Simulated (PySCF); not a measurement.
Input file for PySCF: R-BP86/6-31G* on C2H4O (SMILES CC=O), a point of a bond scan (R = 2.026 Å).

```python
from pyscf import gto, scf, dft, mp
from pyscf.data.elements import chemcore

mol = gto.M(
    atom='''
    C    -1.15037850    0.20769408   -0.11331610
    C     0.83283276    0.29904872    0.28816857
    O     1.62506884   -0.56976843    0.03331117
    H    -1.43028671    1.04635576   -0.75764252
    H    -1.71561712    0.32455329    0.81604271
    H    -1.40678075   -0.73523191   -0.59229731
    H     1.16989650    1.23728165    0.77962223
    ''',
    basis='6-31g*',
    cart=True,
    charge=0, spin=0, verbose=3, max_memory=1800)
mf = dft.RKS(mol, xc='b88,p86')
mf.conv_tol = 1e-8
mf.max_cycle = 100
mf.kernel()
if not mf.converged:
    mf = mf.newton().run(mf.mo_coeff, mf.mo_occ)
```

Problem. What total energy does the run end on?

Solution. -153.7748 hartree.
